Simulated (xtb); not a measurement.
**C2H2FN (SMILES FC1=CN1) at GFN2-xTB**

We compute energy and forces of C2H2FN. 

The results are computed with xtb 6.7.1.

8 further runs of the same task are left out: 8 set aside as unsound or not needed.

## (1) Starting point

C2H2FN has 6 atoms, charge 0, and is taken as a singlet. As SMILES, `FC1=CN1`. The shape was relaxed beforehand at GFN2-xTB.

Bond lengths: F1–C2 1.303 Å, C2–C3 1.281 Å, C2–N4 1.438 Å, C3–N4 1.541 Å, C3–H5 1.055 Å, N4–H6 1.030 Å. Angles: F1–C2–C3 152.4°, F1–C2–N4 138.6°, C3–C2–N4 68.8°, C2–C3–N4 60.4°, C2–N4–C3 50.8°, C2–C3–H5 160.6°, N4–C3–H5 139.0°, C2–N4–H6 112.6°, C3–N4–H6 112.4°.

## (2) Energy and gradient at GFN2-xTB

The input, mol.coord:

```
$coord
     -0.293455569893     -3.142860209649      1.997270438378  f
     -0.197230715627     -1.203698849603      0.484091141345  c
      0.813772761048      0.072376510573     -1.307029074097  c
     -1.457602451708      1.179245793550      0.141351514122  n
      2.057023578439      0.590615002991     -2.777311588101  h
     -0.922507602259      2.504302854877      1.461646465614  h
$end
```

Started as:

```console
xtb mol.coord --acc 1 --grad --gfn 2 > run.log 2> xtb.err
```

Log:

```text
* xtb version 6.7.1
[...]
          :  # basis functions                  18          :
[...]
          :  # electrons                        22          :
[...]
          :  Hamiltonian                  GFN2-xTB          :
[...]
          :  net charge                          0          :
          :  unpaired electrons                  0          :
[...]
   *** convergence criteria satisfied after 10 iterations ***
[...]
         ::                     SUMMARY                     ::
         :::::::::::::::::::::::::::::::::::::::::::::::::::::
         :: total energy             -12.814455379320 Eh    ::
         :: gradient norm              0.000134653387 Eh/a0 ::
         :: HOMO-LUMO gap              3.660218027675 eV    ::
         ::.................................................::
         :: SCC energy               -12.952181042544 Eh    ::
         :: -> isotropic ES            0.017911681609 Eh    ::
         :: -> anisotropic ES          0.001456730986 Eh    ::
         :: -> anisotropic XC          0.007715318181 Eh    ::
         :: -> dispersion             -0.002095482235 Eh    ::
         :: repulsion energy           0.137725663224 Eh    ::
         :: add. restraining           0.000000000000 Eh    ::
         :: total charge              -0.000000000000 e     ::
         :::::::::::::::::::::::::::::::::::::::::::::::::::::
[...]
        11        2.0000           -0.3737172             -10.1694 (HOMO)
        12                         -0.2392066              -6.5091 (LUMO)
[...]
     #   Z          covCN         q      C6AA      α(0)
     1   9 f        0.785    -0.158    10.815     3.885
     2   6 c        2.673     0.260    22.618     7.782
     3   6 c        2.807    -0.034    28.840     8.798
     4   7 n        2.665    -0.293    27.562     7.797
     5   1 h        0.928     0.097     1.810     2.104
     6   1 h        0.859     0.129     1.554     1.953
[...]
     #   Z sym  total        # sym  WBO       # sym  WBO       # sym  WBO
 ---------------------------------------------------------------------------
     1   9 f    1.201 --     2 c    1.018     3 c    0.127
     2   6 c    3.885 --     3 c    1.902     1 f    1.018     4 n    0.955
     3   6 c    3.915 --     2 c    1.902     5 h    0.964     4 n    0.905
                             1 f    0.127
     4   7 n    2.891 --     6 h    0.964     2 c    0.955     3 c    0.905
     5   1 h    0.991 --     3 c    0.964
     6   1 h    0.983 --     4 n    0.964
 ---------------------------------------------------------------------------
[...]
molecular dipole:
                 x           y           z       tot (Debye)
 q only:        0.476       0.217      -0.269
   full:        0.793       0.293      -0.091       2.162
molecular quadrupole (traceless):
[...]
          | TOTAL ENERGY              -12.814455379320 Eh   |
          | GRADIENT NORM               0.000134653387 Eh/α |
          | HOMO-LUMO GAP               3.660218027675 eV   |
           -------------------------------------------------
[...]
```

Standard error:

```text
normal termination of xtb
```

Run time: 0.084 s. Hardware: 1 thread of Intel Xeon at 2.50GHz (Skylake/Cascade Lake), shared host.

## (3) Results

Level: GFN2-xTB.

```
                      quantity         value
                  total energy  -12.81446 Eh
                 dipole moment        2.16 D
                   HOMO energy     -10.17 eV
                   LUMO energy      -6.51 eV
                 HOMO–LUMO gap       3.66 eV
             dispersion energy  -5.50 kJ/mol
      largest force on an atom    0.005 eV/Å
mean polarisability (D4 model)    32.3 bohr³
```

In words: Mulliken charges run from -0.29 on N4 to +0.26 on C2.
